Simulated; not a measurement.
## Structure relaxation of Ti2H

These are results of DFT PBE, scalar-relativistic, plane waves, PAW, not measurements. Cutoff 420 eV, Γ-centred k mesh, Gaussian smearing, no spin polarisation in the final step.

Ti2H was placed on the sites of a reported TbCd2 cell (P6/mmm, No. 191), with H in place of Tb, Ti in place of Cd, at a guessed volume.

```xyz
3
Lattice="3.9105 0.0000 0.0000 -1.9553 3.3866 0.0000 0.0000 0.0000 2.7505" Properties=species:S:1:pos:R:3 pbc="T T T"
Ti    0.0000    2.2577    1.3753
Ti    1.9553    1.1289    1.3753
H     0.0000    0.0000    0.0000
```

Cell and atoms relax at zero pressure; the relaxation can't lower the symmetry of the start. After a coarse first stage the cell is made exact in the group found at 0.06 Å.

Energies over the elements count from the elements' standard structures at the same level (H₂ as a molecule), with no empirical corrections.

(1) Describe the relaxed structure.

(2) What are its volume, energy, density and gap?

Answers

(1) It keeps P6/mmm (No. 191). Conventional cell: a = 4.471 Å, c = 2.496 Å. Around Ti lie 5 Ti at 2.50–2.58 Å and 6 H at 2.87 Å; H has 2 H at 2.50 Å and 12 Ti at 2.87 Å.

```cif
data_structure
_symmetry_space_group_name_H-M 'P6/mmm'
_symmetry_Int_Tables_number 191
_cell_length_a 4.4712
_cell_length_b 4.4712
_cell_length_c 2.4960
_cell_angle_alpha 90.000
_cell_angle_beta 90.000
_cell_angle_gamma 120.000
_cell_volume 43.21
loop_
_atom_site_label
_atom_site_type_symbol
_atom_site_symmetry_multiplicity
_atom_site_Wyckoff_symbol
_atom_site_fract_x
_atom_site_fract_y
_atom_site_fract_z
_atom_site_occupancy
Ti1 Ti 2 d 0.33333 0.66667 0.50000 1
H1 H 1 a 0.00000 0.00000 0.00000 1
```

(2) The volume per atom is 14.4 Å³, the density is 3.7 g/cm³ and the energy over the elements is 1.10 eV/atom. The gap on the 12×12×18 mesh is 0 eV (a metal).

The final run used a 12×12×18 mesh on its 3-atom cell and 0.10 eV smearing. For metals, differences of a few meV/atom aren't resolved. Weakly bound directions are ill-defined at this level, which has no dispersion term. Symmetry constrained the relaxation, so the result can be a saddle point. The steps took of the order of 60 core-seconds in all.

Cost: 3 runs of about 1 core-minutes in all, on Arm Neoverse V1 (shared hosts).